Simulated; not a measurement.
Nudged elastic band run: C$_{3}$H$_{6}$OS

Input:

```yaml
crystal:
  periodic: [false, false, false]
  atoms:
    - { symbol: O, position_ang: [-1.636475, 0.578485, -0.700802] }
    - { symbol: C, position_ang: [-0.319169, 0.849512, -0.311547] }
    - { symbol: C, position_ang: [0.552504, -0.394099, -0.547289] }
    - { symbol: C, position_ang: [0.572601, -0.893672, 0.910736] }
    - { symbol: S, position_ang: [-0.000663, 0.759538, 1.541613] }
    - { symbol: H, position_ang: [-2.203284, 1.304585, -0.395762] }
    - { symbol: H, position_ang: [0.045204, 1.791884, -0.736911] }
    - { symbol: H, position_ang: [1.553168, -0.106468, -0.881929] }
    - { symbol: H, position_ang: [0.116055, -1.081489, -1.278953] }
    - { symbol: H, position_ang: [1.547834, -1.190959, 1.30141] }
    - { symbol: H, position_ang: [-0.162174, -1.674316, 1.119834] }
basis:
  gaussian: { orbitals: "6-31G*" }
hamiltonian:
  xc: b3lyp
  dispersion: d4
neb:
  order_check: false
  images: 9
  f_tol: 0.03
  max_iterations: 27
  initial_path: idpp
  final_atoms:
    - { symbol: O, position_ang: [-1.55065635, 0.88239563, -0.98438888] }
    - { symbol: C, position_ang: [-0.3979152, 0.78313267, -0.21060865] }
    - { symbol: C, position_ang: [0.3969644, -0.48895015, -0.52349053] }
    - { symbol: C, position_ang: [0.72099785, -0.87960326, 0.93157988] }
    - { symbol: S, position_ang: [-0.5806875, 0.26171124, 1.60260773] }
    - { symbol: H, position_ang: [-1.96690057, 1.74358103, -0.82291863] }
    - { symbol: H, position_ang: [0.19741443, 1.70359222, -0.25232099] }
    - { symbol: H, position_ang: [1.2562284, -0.35175028, -1.1893287] }
    - { symbol: H, position_ang: [-0.28929557, -1.2084808, -0.97831563] }
    - { symbol: H, position_ang: [1.71857696, -0.57461326, 1.25687373] }
    - { symbol: H, position_ang: [0.56087415, -1.92801405, 1.19071067] }
```

Run as:

```bash
$ dft run input.yaml --threads 1 --pin off --max-ram 2048MiB --backend cpu --events-out ev --progress --plain --runs-dir out
```

Output, in part (warnings, iteration lines, the closing report on the highest movable image, with atoms numbered from 0):

```
NEB end point (image 0): max|allowed force component| = 5.494e-3 eV/Å (the criterion of neb.relax_end_points is 1.000e-2)
NEB end point (image 10): max|allowed force component| = 1.616e-2 eV/Å (the criterion of neb.relax_end_points is 1.000e-2)
NEB iter   1: max|band force component| = 6.824e-1 eV/Å  barrier→ = 0.0423 eV  barrier← = 0.0444 eV  Δτ_max = 0.0379 Å  (286 SCF iters)
NEB iter   2: max|band force component| = 2.603e-1 eV/Å  barrier→ = 0.0154 eV  barrier← = 0.0175 eV  CI = image 5  Δτ_max = 0.0123 Å  (259 SCF iters)
NEB iter   3: max|band force component| = 1.354e-1 eV/Å  barrier→ = 0.0108 eV  barrier← = 0.0129 eV  CI = image 5  Δτ_max = 0.0043 Å  (231 SCF iters)
NEB iter   4: max|band force component| = 2.483e-2 eV/Å  barrier→ = 0.0102 eV  barrier← = 0.0123 eV  CI = image 5  Δτ_max = 0.0000 Å  (460 SCF iters)
Total energy: -16090.70147032 eV, -591.3223723650 hartree
Atom 0 at    -1.551243     0.797477    -0.915073 Å, force     0.024958    -0.003716     0.010654 eV/Å
Atom 1 at    -0.317048     0.846000    -0.259689 Å, force    -0.019614    -0.012894    -0.019890 eV/Å
Atom 2 at     0.479171    -0.447206    -0.513338 Å, force    -0.003918     0.011109     0.005283 eV/Å
Atom 3 at     0.586204    -0.933289     0.949595 Å, force     0.011258    -0.020779    -0.015694 eV/Å
Atom 4 at    -0.333762     0.540817     1.598921 Å, force    -0.006546     0.011233     0.019960 eV/Å
Atom 5 at    -2.042228     1.609845    -0.714200 Å, force     0.000386     0.002284    -0.000409 eV/Å
Atom 6 at     0.216712     1.777179    -0.483482 Å, force     0.001953    -0.006538     0.001124 eV/Å
Atom 7 at     1.448399    -0.266985    -0.988196 Å, force    -0.000045    -0.001220     0.003802 eV/Å
Atom 8 at    -0.099636    -1.119574    -1.152463 Å, force    -0.000250     0.001517     0.006139 eV/Å
Atom 9 at     1.605264    -0.985830     1.339530 Å, force    -0.008970     0.006607    -0.005951 eV/Å
Atom 10 at     0.073770    -1.875432     1.158795 Å, force     0.000787     0.012396    -0.005017 eV/Å
Dipole moment:     0.176608     0.079918    -0.232229 e Å
```

It converged. A vibrational analysis at the climbing image gives one clearly imaginary mode, 67i cm⁻¹: a first-order saddle point.

Final band (atoms are numbered from 1 in the order of the input):

```tsv
image	path coordinate (Å)	energy (kJ/mol)	dihedral O1–C2–C3–H8 (°)
0	0.00	0.0	143
1	0.18	0.1	139
2	0.35	0.4	135
3	0.53	0.7	130
4	0.70	0.9	126
5	0.88	1.0	121
6	1.06	0.9	117
7	1.24	0.6	112
8	1.42	0.3	108
9	1.60	-0.1	104
10	1.77	-0.2	100
```

Time of the run: 2.7 min on 1 thread of Intel(R) Xeon(R) Platinum 8375C CPU @ 2.90GHz (Ice Lake), with other jobs on the host, peak memory 0.22 GiB.
